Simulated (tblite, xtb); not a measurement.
CH₄, triplet, at the geometry of the source list (a higher spin typed on purpose: for a closed-shell molecule this is an excited state). Base run: GFN1-xTB (xtb).

Geometry (Å):
```xyz
5

C      0.0000     0.0000     0.0000
H     -0.7064    -0.2820    -0.7687
H      0.1151     1.0752     0.0070
H     -0.3647    -0.3297     0.9631
H      0.9560    -0.4635    -0.2014
```
Charge 0, spin multiplicity 3.
All else is at xtb's defaults.
Base energy -3.90525 Eh.

Programs used: tblite, xtb; a row that names a program was run with it.

The base run was repeated with changes; each row names its change, and settings that it needs were set with it.

| change | ΔE vs base (mEh) | G_solv (kcal/mol) | SCF cycles |
|---|---|---|---|
| base | 0.000 | - | 12 |
| program = tblite; method = gfn1; option = (--efield, 0,0,0.1) | -0.051 | - | - |
| etemp = 10000 | -82.394 | - | 10 |
| gbsa = thf | -1.073 | -0.67 | 13 |
| acc = 0.0001 | 0.000 | - | 15 |
| acc = 0.1 | 0.000 | - | 12 |
| acc = 30 | 0.000 | - | 10 |
| file = coord | 0.000 | - | 12 |
| alpb = water | 2.619 | 1.64 | 10 |
| etemp = 5000 | -31.534 | - | 10 |
| etemp = 1000 | -4.233 | - | 11 |

ALPB and GBSA are two models with their own fitted parameters for each solvent, which aren't always the measured dielectric constant.
